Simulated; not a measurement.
Basis-set extrapolation for C₂H₄S₂, SMILES `C1CSS1` (PBE0-D4/def2-TZVP geometry, frozen core). Multiplicity 1, RHF reference.

|  | def2-TZVPP | def2-QZVPP |
| --- | --- | --- |
| HF | -873.149407 | -873.175513 |
| MP2 correlation | -0.683826 | -0.737051 |
| CCSD(T) correlation | -0.763754 | not run |

Energies in hartree. Use E(X) = E(∞) + A·exp(−7.88·√X) for Hartree–Fock and E(X) = E(∞) + B·X^(−2.97) for correlation, with X = 3 and 4, and add CCSD(T) minus MP2 of the smaller set to the MP2 limit.

Question: What is the CCSD(T) energy at the basis-set limit?

Answer: HF limit: -873.175513 + (-0.026106) × 0.13774 = -873.17911. MP2 limit: -0.737051 + (-0.053225) × 0.74074 = -0.77648. Higher-order term: -0.763754 − (-0.683826) = -0.07993. Total: -874.03552 hartree, 76.8 kcal/mol below CCSD(T)/def2-TZVPP.

Wall times of runs on this molecule (8 atoms): PBE0-D4/def2-TZVPP single point, 4 s; PBE0-D4/def2-TZVP vibrational analysis, 2.1 min. They ran on 2 threads of Arm Neoverse V1. The hosts were shared, so the times are rough. The program was a development build.
